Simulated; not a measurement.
This script for a comparison of dispersion corrections of C5H7F, SMILES C=C=C(C)CF with the program through its Python package holds a mistake.

`c5h7f.py`:
```python
'''Dispersion corrections for C5H7F.'''

import dft as az
from ase import Atoms

atoms = Atoms(['C', 'C', 'C', 'C', 'C', 'F', 'H', 'H', 'H', 'H', 'H', 'H', 'H'], positions=[
    [2.3286, -0.1381, -0.6665],
    [1.082, -0.0622, -0.3142],
    [-0.1707, 0.0125, 0.0445],
    [-0.8024, -0.9876, 0.9695],
    [-1.0918, 1.0844, -0.4635],
    [-1.8568, 1.5832, 0.547],
    [3.0782, 0.4767, -0.1814],
    [2.6449, -0.8302, -1.4385],
    [-1.6746, -1.449, 0.4952],
    [-1.1255, -0.501, 1.8954],
    [-0.1045, -1.7884, 1.2373],
    [-1.7671, 0.6779, -1.2227],
    [2.4286, -0.1381, -0.6665],
])
mol = az.Crystal.molecule_from_ase(atoms)

model = mol.calculation().basis(gaussian='def2-SVP')
for name in ['b3lyp', 'blyp']:
    for correction in ('d3bj', 'd4'):
        data = model.functional(name, dispersion=correction).run().report
        print(f'{name:8s} {correction:5s} total {data["free_energy_ev"]:.5f} eV, of which dispersion {1000 * data["dispersion"]["energy"]["ev"]:.2f} meV')
```

`python c5h7f.py` gives:
```text
b3lyp    d3bj  total -7458.89555 eV, of which dispersion -421.06 meV
b3lyp    d4    total -7458.85089 eV, of which dispersion -376.40 meV
blyp     d3bj  total -7456.24234 eV, of which dispersion -517.62 meV
blyp     d4    total -7456.25209 eV, of which dispersion -527.37 meV
```

The script ran to its end, but the result can't be trusted. Why?

The fault: two atoms almost overlap. The correction:

```diff
--- before
+++ after
@@ -18,3 +18,3 @@
     [-1.7671, 0.6779, -1.2227],
-    [2.4286, -0.1381, -0.6665],
+    [-0.5403, 1.9219, -0.9023],
 ])
```

After the fix:

```console
$ python c5h7f.py
b3lyp    d3bj  total -8008.76513 eV, of which dispersion -427.97 meV
b3lyp    d4    total -8008.71982 eV, of which dispersion -382.66 meV
blyp     d3bj  total -8005.63763 eV, of which dispersion -526.04 meV
blyp     d4    total -8005.64738 eV, of which dispersion -535.79 meV
```

Reading the output:
- Total energies depend on the basis set; only differences at equal settings carry meaning.
- The geometry is a force-field or estimated start, not a minimum of this method, and the basis set is short of its limit. D4 holds the three-body term, and d3bj doesn't.
- b3lyp holds the VWN-RPA fit, as in Gaussian; the form of ORCA and Turbomole is b3lyp5.
- It ran for 15 s on 1 thread of Arm Neoverse V1, on a shared host, peak memory 0.29 GiB.

(Lines on the test bed's own set-up are left out of the output.)
